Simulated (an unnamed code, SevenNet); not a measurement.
For HgI (I4/mmm, No. 139), the machine-learned potential SevenNet-0 (trained on PBE and PBE+U data) gives:

| Property | Value |
|---|---|
| lattice constant a | 5.293 Å |
| c axis length | 11.841 Å |

What does LDA (unnamed code, plane waves, PAW) give for the same quantities?


- lattice constant a: 4.698 Å (shrinks by 11 %)
- lattice parameter c: 11.570 Å (drops by 2.3 %)

Changes are worked out from the printed values.

Unless a cell is named, each level is at its own relaxed cell (SevenNet-0 41.47, LDA 31.92 Å³/atom).

Levels without +SOC leave out spin–orbit coupling, which shifts energies and cells of such heavy elements.

The unnamed code's density-functional and Hartree–Fock values are scalar-relativistic unless marked +SOC, with PAW data made under PBE.
